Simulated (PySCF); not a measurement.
Donors bound to In(H)3. Gas-phase values, no solvent. One relaxed conformer stands for each flexible species; it need not be the lowest. Strings in code marks are SMILES.

Computed with B3LYP-D3(BJ)/def2-TZVP // PBE0-D4/def2-SVP (PySCF). All candidates: neutral, multiplicity 1. B3LYP has the VWN-RPA correlation part, as in Gaussian. Excitations are Tamm–Dancoff values on a coarser integration grid. The basis has no diffuse functions, so Rydberg states are missing or too high.

The S1 excitation (TDA) comes out as 5.54 eV and the dipole moment is 7.23 D. The HOMO is -6.95 eV.

Task: Say which member has these values.
(A) [In(H)3(N(CH3)3)]
(B) `C#N`
(C) `CC#N`
(D) [In(H)3(CH3CN)]

Result: D, [In(H)3(CH3CN)]. The others give [In(H)3(N(CH3)3)]: 5.93 eV, 4.26 D, -7.12 eV; `CC#N`: 7.73 eV, 4.01 D, -9.19 eV; `C#N`: 7.82 eV, 3.05 D, -10.12 eV
